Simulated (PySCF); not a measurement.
# UB2PLYP/aug-cc-pVTZ run of OH (SMILES [OH])

What is the vertical electron affinity of OH at UB2PLYP/aug-cc-pVTZ? 

The results are computed with PySCF 2.14.0.

2 further runs of the same task are left out: 2 set aside as unsound or not needed. Runs told in other sessions of the task aren't counted.

### 1 The molecule

OH has 2 atoms, charge 0, and is taken as a doublet. SMILES: `[OH]`. The coordinates come from a GFN2-xTB relaxation.

Bond lengths: O1–H2 0.963 Å.

### 2 A single-point energy at UB2PLYP/aug-cc-pVTZ

Contents of calc.py:

```python
from pyscf import gto, dft, mp

mol = gto.Mole()
mol.atom = '''
O        0.411770      -0.131830       0.212430
H       -0.411770       0.131830      -0.212430
'''
mol.spin = 1
mol.basis = 'aug-cc-pvtz'
mol.charge = 0
mol.verbose = 4
mol.max_memory = 1860
mol.build()

mf = dft.UKS(mol, xc='0.53*HF + 0.47*B88, 0.73*LYP')
mf.grids.level = 5
mf.conv_tol = 1e-10
mf.kernel()
if not mf.converged:
    mf = mf.newton().run(mf.mo_coeff, mf.mo_occ)

pt = mp.MP2(mf, frozen=1).run()
e_tot = mf.e_tot + 0.27 * pt.e_corr
print('PT2 part  %.8f' % (0.27 * pt.e_corr))
print('E = %.10f Eh' % e_tot)
```

Run with:

```bash
OMP_NUM_THREADS=1 python calc.py
```

Log:

```text
PySCF version 2.14.0

[INPUT] num. atoms = 2
[INPUT] num. electrons = 9
[INPUT] charge = 0
[INPUT] spin (= nelec alpha-beta = 2S) = 1
[INPUT] symmetry False subgroup None
[INPUT] Mole.unit = angstrom
[INPUT] Symbol           X                Y                Z      unit          X                Y                Z       unit  Magmom
[INPUT]  1 O      0.411770000000  -0.131830000000   0.212430000000 AA    0.778132526312  -0.249122595001   0.401434520641 Bohr   0.0
[INPUT]  2 H     -0.411770000000   0.131830000000  -0.212430000000 AA   -0.778132526312   0.249122595001  -0.401434520641 Bohr   0.0

nuclear repulsion = 4.39400761915188
number of shells = 22
number of NR pGTOs = 83
number of NR cGTOs = 69
basis = aug-cc-pvtz
ecp = {}

[... 35 lines left out ...]
WARN: beta  nocc = 4  HOMO -0.410956924272303 >= LUMO -0.410956922663752
[... 1 line left out ...]
WARN: HOMO -0.41095692266375 >= LUMO -0.410956922663752
[... 42 lines left out ...]
converged SCF energy = -75.6538143828563  <S^2> = 0.75392922  2S+1 = 2.0039254
[... 1 line left out ...]
******** <class 'pyscf.mp.ump2.UMP2'> ********
nocc = (np.int64(4), np.int64(3)), nmo = (68, 68)
frozen orbitals 1
E(UMP2) = -75.8959800043645  E_corr = -0.242165621508195
E(SCS-UMP2) = -75.8949997981079  E_corr = -0.241185415251522
E_corr(same-spin) = -0.0570153814134362
E_corr(oppo-spin) = -0.185150240094759
PT2 part  -0.06538472
E = -75.7191991007 Eh
```

Wall time 5.4 s (1 thread of Arm Neoverse V1, shared host); peak memory 0.32 GiB.

### 3 The singlet anion

Contents of job.py:

```python
from pyscf import gto, dft, mp

system = gto.M(
    atom=[
    ('O', (0.411770, -0.131830, 0.212430)),
    ('H', (-0.411770, 0.131830, -0.212430)),
],
    spin=0,
    charge=-1,
    max_memory=1860,
    verbose=4,
    basis='aug-cc-pvtz',
)

myscf = dft.RKS(system, xc='0.53*HF + 0.47*B88, 0.73*LYP')
myscf.conv_tol = 1e-10
myscf.grids.level = 5
myscf.kernel()
if not myscf.converged:
    myscf = myscf.newton().run(myscf.mo_coeff, myscf.mo_occ)

pt = mp.MP2(myscf, frozen=1).run()
etot = myscf.e_tot + 0.27 * pt.e_corr
print('PT2 part  %.8f' % (0.27 * pt.e_corr))
print('E = %.10f Eh' % etot)
```

Run with:

```bash
OMP_NUM_THREADS=1 python job.py
```

Log:

```text
PySCF version 2.14.0

[INPUT] num. atoms = 2
[INPUT] num. electrons = 10
[INPUT] charge = -1
[INPUT] spin (= nelec alpha-beta = 2S) = 0
[INPUT] symmetry False subgroup None
[INPUT] Mole.unit = angstrom
[INPUT] Symbol           X                Y                Z      unit          X                Y                Z       unit  Magmom
[INPUT]  1 O      0.411770000000  -0.131830000000   0.212430000000 AA    0.778132526312  -0.249122595001   0.401434520641 Bohr   0.0
[INPUT]  2 H     -0.411770000000   0.131830000000  -0.212430000000 AA   -0.778132526312   0.249122595001  -0.401434520641 Bohr   0.0

nuclear repulsion = 4.39400761915188
number of shells = 22
number of NR pGTOs = 83
number of NR cGTOs = 69
basis = aug-cc-pvtz
ecp = {}

[... 36 lines left out ...]
WARN: HOMO 0.211800734898192 == LUMO 0.21180073535027
[... 22 lines left out ...]
converged SCF energy = -75.6903397764831
[... 1 line left out ...]
******** <class 'pyscf.mp.mp2.RMP2'> ********
nocc = 4, nmo = 68
frozen orbitals 1
E(RMP2) = -76.046134711125  E_corr = -0.355794934641878
E(SCS-RMP2) = -76.0368986216937  E_corr = -0.34655884521063
E_corr(same-spin) = -0.0927635496457196
E_corr(oppo-spin) = -0.263031384996159
PT2 part  -0.09606463
E = -75.7864044088 Eh
```

It took 3.6 s on 1 thread of Arm Neoverse V1, shared host; peak memory 0.31 GiB.

### 4 Summary of results

At UB2PLYP/aug-cc-pVTZ, 1 core orbital frozen:

| quantity | value |
| --- | --- |
| doublet OH: total energy | -75.71920 Eh |
| doublet OH: dipole moment (SCF part) | 1.70 D |
| doublet OH: HOMO energy (SCF part's orbitals) (highest over α and β) | -11.09 eV |
| doublet OH: LUMO energy (SCF part's orbitals) (lowest over α and β) | -1.96 eV |
| doublet OH: ⟨S²⟩ | 0.754 |
| singlet anion: total energy | -75.78640 Eh |
| singlet anion: HOMO energy (SCF part's orbitals) | -0.59 eV |
| singlet anion: LUMO energy (SCF part's orbitals) | 4.32 eV |
| singlet anion: HOMO–LUMO gap (to an unbound level, set by the basis) | 4.91 eV |
| vertical electron affinity (to the singlet anion) | 1.829 eV |

**Reading.** At fixed nuclei the extra electron is bound by 1.83 eV (42 kcal/mol).
